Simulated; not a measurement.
**ZrO2 (P2₁/c, No. 14): band gap by level of theory**

No measured value is used here.

| level (code) | value (eV) | cell (Å³/atom) |
|---|---|---|
| LDA | 3.59 | 11.72 |
| PBE-D3(BJ) | 3.64 | 11.78 |
| r²SCAN0 | 6.34 | 11.73 |

Computed values are for a static lattice. Levels without +SOC have no spin–orbit coupling; where heavier elements are present it shifts gaps, mostly down, and can invert bands.  Values are at the measured cell; PBE-D3(BJ) at the level's own relaxed cell. K meshes differ between the levels. The program's density-functional and Hartree–Fock values are scalar-relativistic unless marked +SOC, with PAW data made under PBE.

The program is a quantum-chemistry and plane-wave code.
